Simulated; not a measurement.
# SiCP (quartet): trial inputs and their diagnosis

2 inputs are run for SiCP (quartet) as typed; the log has to tell whether the result can be used and what must change.

Computed with an electronic-structure code, Gaussian basis. Level: the settings change from run to run.

22 further runs of the same task are left out: 11 that didn't finish, 11 set aside as unsound or not needed.

## (1) The system

The geometry is a PBE0/def2-TZVP stationary point (not a proven minimum) of the parent state, kept for this charge and spin.

3 atoms, charge 0, spin multiplicity 4.

Atoms are counted from 1 here; the program's logs count them from 0.

Bond lengths: P1–C2 1.580 Å, C2–Si3 1.754 Å. Angles: P1–C2–Si3 180.0°.

Coordinates:

```
P     0.00000    0.00000   -1.63793
C     0.00000    0.00000   -0.05823
Si    0.00000    0.00000    1.69617
```

## (2) Input 1

in.yaml

```yaml
crystal:
  periodic: [false, false, false]
  atoms:
    - {symbol: P, position_ang: [0.000000, 0.000000, -1.637933]}
    - {symbol: C, position_ang: [0.000000, 0.000000, -0.058233]}
    - {symbol: Si, position_ang: [0.000000, 0.000000, 1.696167]}
basis:
  gaussian: {orbitals: def2-SVP}
magnetization: {spin_polarized: true, initial_magnetization: 4}
correlation: {method: bccd_t, electrons: valence}
scf: {omitted_lower_state_checks: [cluster_reference]}
```

On the command line:

```
dft run in.yaml --threads 1 --pin off --events-out ev --progress --plain --max-ram 2393MiB
```

The log of the run:

```text
Error: a molecule whose nuclei and cores have a total charge of 35 cannot have a net charge of 0 together with 4 unpaired electrons
```

Wall time 0.06 s (1 thread of AMD EPYC, shared host).

Diagnosis: The run was refused. The number of unpaired electrons doesn't fit the electron count. To mend it, make charge and initial_magnetization agree.

## (3) Input 2

in.yaml

```yaml
crystal:
  periodic: [false, false, false]
  atoms:
    - {symbol: P, position_ang: [0.000000, 0.000000, -1.637933]}
    - {symbol: C, position_ang: [0.000000, 0.000000, -0.058233]}
    - {symbol: Si, position_ang: [0.000000, 0.000000, 1.696167]}
basis:
  gaussian: {orbitals: cc-pVDZ}
correlation: {active_space: {window: {electrons: 5, orbitals: 5}}}
accuracy: high
magnetization: {spin_polarized: true, initial_magnetization: 3}
```

The command is unchanged.

The log of the run:

```text
Error: invalid value for `correlation.active_space`: it starts from restricted Hartree–Fock orbitals; set hamiltonian.xc: hf without magnetization.spin_polarized
```

It took 0.03 s on 1 thread of AMD EPYC, shared host.

**Diagnosis.** The run was refused. An active space is asked on unrestricted orbitals. Fix: drop spin_polarized: true.

## (4) How the runs ended

| input | level | ended | cause | time |
| --- | --- | --- | --- | --- |
| 1 | BCCD(T) on UHF/def2-SVP | refused | the number of unpaired electrons doesn't fit the electron count | 0.06 s |
| 2 | CASSCF(5,5)/cc-pVDZ | refused | an active space is asked on unrestricted orbitals | 0.03 s |

2 refused.
